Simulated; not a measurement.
The input, for the program:

```yaml
crystal:
  periodic: [false, false, false]
  atoms:
    - {symbol: Si, position_ang: [0.001240, 0.079812, -0.080321]}
    - {symbol: H, position_ang: [-0.009926, 1.170671, 1.003459]}
    - {symbol: H, position_ang: [-0.055124, -3.547168, 3.569769]}
    - {symbol: H, position_ang: [0.018083, 1.163642, -1.171056]}
    - {symbol: H, position_ang: [0.012406, -1.011047, -1.164100]}
basis:
  gaussian: {orbitals: 6-31G}
total_charge: 1
magnetization: {spin_polarized: true, initial_magnetization: 1}
correlation: {method: ccsdt, electrons: valence, diis_vectors: 12}
accuracy: high
```

```sh
$ dft run in.yaml --threads 1 --pin off --events-out ev --progress --plain --max-ram 2393MiB
```

The program prints:

```
455 factors; integrals over basis functions are off by at most 3.3e-9 eV
mean field evaluation 1: about -7904.2229 eV, gradient 6.9e0 eV
mean field evaluation 2: about -7904.2298 eV, gradient 6.8e0 eV
mean field evaluation 4: about -7910.6650 eV, gradient 5.7e0 eV
mean field evaluation 8: about -7910.9975 eV, gradient 1.2e-1 eV
mean field evaluation 16: about -7904.2227 eV, gradient 6.9e0 eV
mean field evaluation 32: about -7908.2943 eV, gradient 4.5e-5 eV
mean field evaluation 64: about -7908.2943 eV, gradient 3.3e-5 eV
mean field evaluation 96: about -7906.5683 eV, gradient 5.2e0 eV
mean field evaluation 128: about -7908.2943 eV, gradient 2.9e-4 eV
mean field evaluation 160: about -7908.1590 eV, gradient 2.9e-3 eV
...
cycle  16  -2.08449546 eV  change   -3.3e-9 eV  update   4.3e-8
cycle  17  -2.08449545 eV  change    1.3e-8 eV  update   2.3e-8
cycle  18  -2.08449540 eV  change    4.1e-8 eV  update   1.5e-8
cycle  19  -2.08449539 eV  change    1.4e-8 eV  update   6.4e-8
cycle  20  -2.08449538 eV  change    1.3e-8 eV  update   2.4e-8
cycle  21  -2.08449537 eV  change    9.9e-9 eV  update   5.8e-9
cycle  22  -2.08449537 eV  change   -3.4e-9 eV  update   2.0e-9
cycle  23  -2.08449537 eV  change   -2.2e-9 eV  update  8.8e-10
cycle  24  -2.08449537 eV  change   1.7e-10 eV  update  4.0e-10
cycle  25  -2.08449537 eV  change   8.0e-10 eV  update  2.1e-10
Total energy: -7913.08099390 eV, -290.8003628470 hartree
```

Ran on 1 thread of Intel Xeon 6975P-C, shared host: 1.5 s wall, 0.16 GiB peak host memory.
